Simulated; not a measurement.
Input file:

```yaml
crystal:
  periodic: [false, false, false]
  atoms:
    - {symbol: S, position_ang: [0.000000, -0.111512, 0.000000]}
    - {symbol: H, position_ang: [0.000000, 1.773734, -1.962454]}
    - {symbol: H, position_ang: [0.000000, 1.773728, 1.962460]}
basis:
  gaussian: {orbitals: cc-pVDZ}
hamiltonian: {pseudopotentials: {relativity: scalar}}
correlation: {active_space: {window: {electrons: 2, orbitals: 2}, fixed_orbitals: true, states: [{multiplicity: 1, weights: [1, 0.5, 1, 1]}], root: 1}}
```

```sh
$ dft run in.yaml --threads 1 --pin off --events-out ev --progress --plain --max-ram 2393MiB
```

The program prints:

```
476 factors; integrals over basis functions are off by at most 1.5e-7 eV
mean field evaluation 1: about -10860.6377 eV, gradient 2.4e1 eV
mean field evaluation 2: about -10860.6383 eV, gradient 2.4e1 eV
mean field evaluation 4: about -10864.4410 eV, gradient 4.8e0 eV
mean field evaluation 8: about -10864.5284 eV, gradient 1.8e-4 eV
mean field evaluation 16: about -10852.8178 eV, gradient 2.6e1 eV
mean field evaluation 32: about -10861.5222 eV, gradient 4.6e-1 eV
mean field evaluation 64: about -10862.0171 eV, gradient 2.2e0 eV
mean field evaluation 96: about -10861.7858 eV, gradient 3.0e-1 eV
mean field evaluation 128: about -10864.5273 eV, gradient 4.1e-1 eV
mean field -10864.52842995 eV, -399.2640555589 hartree, gradient 2.0e-6 eV, S^2 0.000000; 9 other end points of the search recorded, 0 dependent functions left out
reference -10864.52842995 eV, -399.2640555589 hartree; 9, 9 occupied and 19, 19 virtual orbitals, 476 factors
Error: 4 states are sought, and the space of determinants holds 3 states of this symmetry and spin
```

The run gave no result to rely on (stopped by an error).

Ran on 1 thread of Arm Neoverse V1, shared host: 0.36 s wall, 0.06 GiB peak host memory.
